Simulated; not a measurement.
Bonds to the group Y in Y-Sb(OH)2. Gas-phase values, no solvent. Each species was relaxed from one start; no search for lower structures was made at this level. In the def2 sets, heavy atoms carry core potentials. Strings in code marks are SMILES. Quantity: electronic energy of homolysis of the metal–ligand bond (relaxed doublet parts, no counterpoise, zero-point or spin–orbit term). Level 1: PBE-D3(BJ)/def2-TZVP // B3LYP-D3(BJ)/def2-SVP. Level 2: CAM-B3LYP-D3(BJ)/def2-TZVP // B3LYP-D3(BJ)/def2-SVP.

| case | level 1 (kcal/mol) | level 2 (kcal/mol) |
|---|---|---|
| allyl: `C=C[CH2][Sb]([OH])[OH]` | 47.9 | 45.4 |
| tert-butyl: `C[C](C)(C)[Sb]([OH])[OH]` | 54.0 | 51.9 |
| isopropyl: `C[CH](C)[Sb]([OH])[OH]` | 56.6 | withheld |
| n-butyl: `CCC[CH2][Sb]([OH])[OH]` | 60.7 | 58.1 |
| but-3-enyl: `C=CC[CH2][Sb]([OH])[OH]` | 60.9 | 58.3 |
| methyl: `[CH3][Sb]([OH])[OH]` (O–Sb–O–H torsion -90°, O–Sb–O–H torsion -51°) | 65.1 | 62.1 |
| vinyl: `C=[CH][Sb]([OH])[OH]` | 70.4 | 68.6 |
| phenyl: `[OH][Sb]([OH])[c]1ccccc1` | 72.0 | 71.0 |

**Question.** Fit level 2 = a + b·x to the 7 complete rows by least squares, with x = level 1 in kcal/mol. Give a, b and the rms residual, and predict the withheld value.

**Answer.** Means of the 7 rows: x̄ = 61.571, ȳ = 59.343 kcal/mol. Σ(x − x̄)² = 444.59 and Σ(x − x̄)(y − ȳ) = 461.78, so b = 1.039 and a = ȳ − b·x̄ = -4.63 kcal/mol. The rms residual is 0.53 kcal/mol. At x = 56.6 the line gives 54.2 kcal/mol. The run for isopropyl: `C[CH](C)[Sb]([OH])[OH]` gave 54.3 kcal/mol, so the line is off by 0.1 kcal/mol, within twice the rms residual.

Codes: unnamed code.
